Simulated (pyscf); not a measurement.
Optimised with ωB97X-D3(BJ)/def2-SVP in PySCF.

**Question.** What is the homolytic dissociation enthalpy (298 K, ωB97M-D3(BJ)/def2-TZVP) of the C–Si bond of `[F][C]([F])([SiH3])[SiH3]`, to F–C•(F)–SiH₃ + SiH₃•?

**Answer.** C–Si to F–C•(F)–SiH₃ + SiH₃•: 303.4 kJ/mol. The 7 functionals that were run give +269.5 (r²SCAN) to +309.4 kJ/mol (ωB97X-D3(BJ)). F–C(F)(SiH₃)–SiH₃ lies 202.5 kJ/mol over its isomer F–SiH₂–CH(F)–SiH₃ (electronic energy, ωB97M-D3(BJ)). Other isomers of F–C•(F)–SiH₃ were not searched in full and may lie lower.
